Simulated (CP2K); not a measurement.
# One shape, several levels: BPH6 (SMILES [BH3-][PH3+])

Aim: a comparison of 3 runs (AM1, PM3, PM6) of BPH6. 

Program for the calculation: CP2K 2026.2.

3 further runs of the same task are left out: 1 that didn't finish, 2 set aside as unsound or not needed.

## 1. The molecule

BPH6 has 8 atoms, charge 0, and is taken as a singlet. As SMILES, `[BH3-][PH3+]`. The B1–H5 distance was set to 1.572 Å, away from the relaxed value.

Bond lengths: B1–P2 1.910 Å, B1–H3 1.209 Å, B1–H4 1.209 Å, P2–H6 1.408 Å, P2–H7 1.409 Å, P2–H8 1.408 Å. Angles: B1–P2–H6 118.0°, B1–P2–H7 118.1°, B1–P2–H8 118.0°, P2–B1–H3 103.8°, P2–B1–H4 103.8°, H6–P2–H7 99.7°, H6–P2–H8 99.7°, H7–P2–H8 99.7°, H3–B1–H4 114.5°.

## 2. The energy at AM1 (run 1)

qs.inp

```
&GLOBAL
   PROJECT_NAME qs
   RUN_TYPE ENERGY
   PRINT_LEVEL MEDIUM
&END GLOBAL

&FORCE_EVAL
   METHOD Quickstep
   &DFT
      CHARGE 0
      MULTIPLICITY 1
      &QS
         METHOD AM1
         EPS_DEFAULT 1.0E-10
         &SE
            &COULOMB
               CUTOFF [angstrom] 50
               RC_RANGE [angstrom] 0
            &END COULOMB
            &EXCHANGE
               CUTOFF [angstrom] 50
               RC_RANGE [angstrom] 0
            &END EXCHANGE
         &END SE
      &END QS
      # cluster boundary conditions
      &POISSON
         PERIODIC NONE
         POISSON_SOLVER ANALYTIC
      &END POISSON
      &SCF
         SCF_GUESS ATOMIC
         EPS_SCF 1.0E-07
         MAX_SCF 50
         &OT ON
            MINIMIZER DIIS
            PRECONDITIONER FULL_ALL
         &END OT
         &OUTER_SCF
            EPS_SCF 1.0E-07
            MAX_SCF 5
         &END OUTER_SCF
      &END SCF
      # extra output
      &PRINT
         &MOMENTS
            PERIODIC F
            REFERENCE COM
            MAX_MOMENT 1
         &END MOMENTS
         &MO_CUBES
            NLUMO 3
            NHOMO -1
            WRITE_CUBE F
         &END MO_CUBES
         &HIRSHFELD OFF
         &END HIRSHFELD
      &END PRINT
   &END DFT
   &SUBSYS
      &CELL
         ABC [angstrom] 19.5 18.9 19.3
         PERIODIC NONE
      &END CELL
      &COORD
         B      9.129050     9.568653     8.690600
         P     10.119050     9.159853    10.272300
         H      7.991750     9.684553     9.084500
         H      9.317350     8.611253     7.976600
         H      9.779827    10.903747     8.175932
         H     10.103950    10.097153    11.323400
         H     11.508250     8.961153    10.151700
         H      9.774350     7.996253    10.987200
      &END COORD
   &END SUBSYS
&END FORCE_EVAL
```

Run with:

```bash
$ OMP_NUM_THREADS=1 cp2k.psmp -i qs.inp > qs.out 2>&1
```

The program printed:

```text
CP2K| version string:                                       CP2K version 2026.2
[...]
 GLOBAL| Method name                                                        CP2K
[...]
 GLOBAL| Run type                                                         ENERGY
[...]
                             - Atoms:                                          8
[...]
                             - Spherical basis functions:                     14
[...]
 Number of electrons:                                                         14
[...]
     1 OT DIIS     0.15E+00    0.0     0.36807439        -7.8049258731 -7.80E+00
[...]
     6 OT DIIS     0.15E+00    0.0     0.00000008       -10.1636662570 -3.83E-12
  *** SCF run converged in     6 steps ***
  Core-core repulsion energy [eV]:                            485.42876791306674
  Core Hamiltonian energy [eV]:                              -372.63535871961790
  Two-electron integral energy [eV]:                         -778.72166620789028
  Electronic energy [eV]:                                    -761.99619182356309
  Total energy [eV]:                                         -276.56742391049630
  Atomic reference energy [eV]:                               279.25033435722520
  Heat of formation [kcal/mol]:                                61.86938958739327
[...]
 SE_DIPOLE| Moment [Debye]         -2.21501233       1.47187912      -4.07895336
 SE_DIPOLE| Derivative [a.u.]       0.00000000       0.00000000       0.00000000
 *** WARNING in qs_scf_post_se.F:140 :: Printing of MO cube files not ***
 *** implemented for Semi-Empirical method.                           ***
 ENERGY| Total FORCE_EVAL ( QS ) energy [hartree]            -10.163666257049265
[...]
```

Run time: 0.66 s. Hardware: 1 thread of Arm Neoverse V1, shared host.

## 3. The energy at PM3 (run 2)

calc.inp

```
&GLOBAL
 PROJECT_NAME calc
 RUN_TYPE ENERGY
 PRINT_LEVEL MEDIUM
&END GLOBAL
&FORCE_EVAL
 METHOD Quickstep
 &DFT
  &QS
   METHOD PM3
   EPS_DEFAULT 1.0E-10
   &SE
    &COULOMB
     CUTOFF [angstrom] 50
     RC_RANGE [angstrom] 0
    &END COULOMB
    &EXCHANGE
     CUTOFF [angstrom] 50
     RC_RANGE [angstrom] 0
    &END EXCHANGE
   &END SE
  &END QS
  &POISSON
   PERIODIC NONE
   POISSON_SOLVER ANALYTIC
  &END POISSON
  &SCF
   SCF_GUESS ATOMIC
   EPS_SCF 1.0E-07
   MAX_SCF 100
   &DIAGONALIZATION
    ALGORITHM STANDARD
   &END DIAGONALIZATION
   &MIXING
    METHOD DIRECT_P_MIXING
    ALPHA 0.4
   &END MIXING
  &END SCF
  &PRINT
   &MOMENTS
    PERIODIC F
    REFERENCE COM
    MAX_MOMENT 1
   &END MOMENTS
   &MO ON
    ENERGIES T
    OCCUPATION_NUMBERS T
    NDIGITS 6
    &EACH
     QS_SCF 0
    &END EACH
    ADD_LAST NUMERIC
   &END MO
   &HIRSHFELD OFF
   &END HIRSHFELD
  &END PRINT
 &END DFT
 # structure
 &SUBSYS
  &CELL
   ABC 13.5 12.9 13.3
   PERIODIC NONE
  &END CELL
  &COORD
   SCALED T
   B    0.45400370   0.50919791   0.42786466
   P    0.52733704   0.47750798   0.54678947
   H    0.36975926   0.51818240   0.45748120
   H    0.46795185   0.43498085   0.37418045
   H    0.50220941   0.61269357   0.38916782
   H    0.52621852   0.55016690   0.62581955
   H    0.63024074   0.46210488   0.53772180
   H    0.50180370   0.38730643   0.60054135
  &END COORD
 &END SUBSYS
&END FORCE_EVAL
```

Run with:

```bash
$ OMP_NUM_THREADS=1 cp2k.psmp -i calc.inp -o calc.out
```

The program printed:

```text
CP2K| version string:                                       CP2K version 2026.2
[...]
 GLOBAL| Method name                                                        CP2K
[...]
 GLOBAL| Run type                                                         ENERGY
[...]
                             - Atoms:                                          8
[...]
                             - Spherical basis functions:                     14
[...]
 Number of electrons:                                                         14
[...]
     1 P_Mix/Diag. 0.40E+00    0.0     0.91330957        -6.8977787998 -6.90E+00
[...]
    24 DIIS/Diag.  0.66E-07    0.0     0.00000006        -9.9284069163 -3.55E-14
  *** SCF run converged in    24 steps ***
  Core-core repulsion energy [eV]:                            462.48133230804945
  Core Hamiltonian energy [eV]:                              -348.75864760893666
  Two-electron integral energy [eV]:                         -767.77675276257878
  Electronic energy [eV]:                                    -732.64702399022610
  Total energy [eV]:                                         -270.16569168217660
  Atomic reference energy [eV]:                               271.22660485722520
  Heat of formation [kcal/mol]:                                24.46524095707534
[...]
 SE_DIPOLE| Moment [Debye]         -2.09626075       1.35023039      -3.81856155
 SE_DIPOLE| Derivative [a.u.]       0.00000000       0.00000000       0.00000000
 ENERGY| Total FORCE_EVAL ( QS ) energy [hartree]             -9.928406916250349
[...]
```

Wall time 0.28 s (1 thread of Arm Neoverse V1, shared host).

## 4. A single-point energy at PM6 (run 3)

run.inp

```
&FORCE_EVAL
 METHOD QUICKSTEP
 &DFT
  CHARGE 0
  MULTIPLICITY 1
  &QS
   METHOD PM6
   EPS_DEFAULT 1.0E-10
   &SE
    &COULOMB
     CUTOFF [angstrom] 50
     RC_RANGE [angstrom] 0
    &END COULOMB
    &EXCHANGE
     CUTOFF [angstrom] 50
     RC_RANGE [angstrom] 0
    &END EXCHANGE
   &END SE
  &END QS
  &POISSON
   PERIODIC NONE
   POISSON_SOLVER ANALYTIC
  &END POISSON
  &SCF
   SCF_GUESS ATOMIC
   EPS_SCF 1.0E-06
   MAX_SCF 80
   ADDED_MOS 8
   &DIAGONALIZATION
    ALGORITHM STANDARD
   &END DIAGONALIZATION
   &MIXING
    METHOD DIRECT_P_MIXING
    ALPHA 0.4
   &END MIXING
  &END SCF
  &PRINT
   &MOMENTS
    PERIODIC F
    REFERENCE COM
    MAX_MOMENT 1
   &END MOMENTS
   &MO ON
    ENERGIES T
    OCCUPATION_NUMBERS T
    NDIGITS 6
    &EACH
     QS_SCF 0
    &END EACH
    ADD_LAST NUMERIC
   &END MO
   &HIRSHFELD OFF
   &END HIRSHFELD
  &END PRINT
 &END DFT
 &SUBSYS
  &CELL
   ABC [angstrom] 13.5 12.9 13.3
   PERIODIC NONE
  &END CELL
  &COORD
   B     -0.706277    -0.080894    -0.795232
   P      0.283723    -0.489694     0.786468
   H     -1.843577     0.035006    -0.401332
   H     -0.517977    -1.038294    -1.509232
   H     -0.055500     1.254200    -1.309900
   H      0.268623     0.447606     1.837568
   H      1.672923    -0.688394     0.665868
   H     -0.060977    -1.653294     1.501368
  &END COORD
  &TOPOLOGY
   &CENTER_COORDINATES
   &END CENTER_COORDINATES
  &END TOPOLOGY
 &END SUBSYS
&END FORCE_EVAL

&GLOBAL
 PROJECT_NAME run
 RUN_TYPE ENERGY
 PRINT_LEVEL MEDIUM
&END GLOBAL
```

Run with:

```bash
$ OMP_NUM_THREADS=1 cp2k.psmp -i run.inp > run.out 2>&1
```

The program printed:

```text
CP2K| version string:                                       CP2K version 2026.2
[...]
 GLOBAL| Method name                                                        CP2K
[...]
 GLOBAL| Run type                                                         ENERGY
[...]
                             - Atoms:                                          8
[...]
                             - Spherical basis functions:                     19
[...]
 Number of electrons:                                                         14
[...]
     1 P_Mix/Diag. 0.40E+00    0.0     0.85891811        -6.4949096619 -6.49E+00
[...]
    15 DIIS/Diag.  0.11E-06    0.0     0.00000050       -10.1857828244 -1.98E-11
  *** SCF run converged in    15 steps ***
  Core-core repulsion energy [eV]:                            484.22403053227663
  Core Hamiltonian energy [eV]:                              -409.69044449016366
  Two-electron integral energy [eV]:                         -703.40566471278817
  Electronic energy [eV]:                                    -761.39327684655780
  Total energy [eV]:                                         -277.16924631428111
  Atomic reference energy [eV]:                               279.40403685722515
  Heat of formation [kcal/mol]:                                51.53549829298454
[...]
 SE_DIPOLE| Moment [Debye]         -3.26809617       1.18092225      -5.05853836
 SE_DIPOLE| Derivative [a.u.]       0.00000000       0.00000000       0.00000000
 ENERGY| Total FORCE_EVAL ( QS ) energy [hartree]            -10.185782824400535
[...]
```

Run time: 0.26 s. Hardware: 1 thread of Arm Neoverse V1, shared host.

## 5. The series

```
run  level  iteration cap  solver  energy (Eh)  dipole moment (D)  heat of formation (kcal/mol)  wall time
  1    AM1             50      OT   -10.163666               4.87                          61.9     0.66 s
  2    PM3            100    DIAG    -9.928407               4.56                          24.5     0.28 s
  3    PM6             80    DIAG   -10.185783               6.14                          51.5     0.26 s
```

## 6. What came out

```
                quantity          value
     run 3: total energy   -10.18578 Eh
    run 3: dipole moment         6.14 D
      run 3: HOMO energy       -9.74 eV
      run 3: LUMO energy        1.93 eV
    run 3: HOMO–LUMO gap       11.68 eV
run 3: heat of formation  51.5 kcal/mol
```

What this shows: The dipole moment (its size) runs from 4.56 D (PM3) to 6.14 D (PM6). Force-field and semi-empirical energies have zeros of their own, so their totals don't compare. All runs together took 1.2 s, the longest 0.66 s.
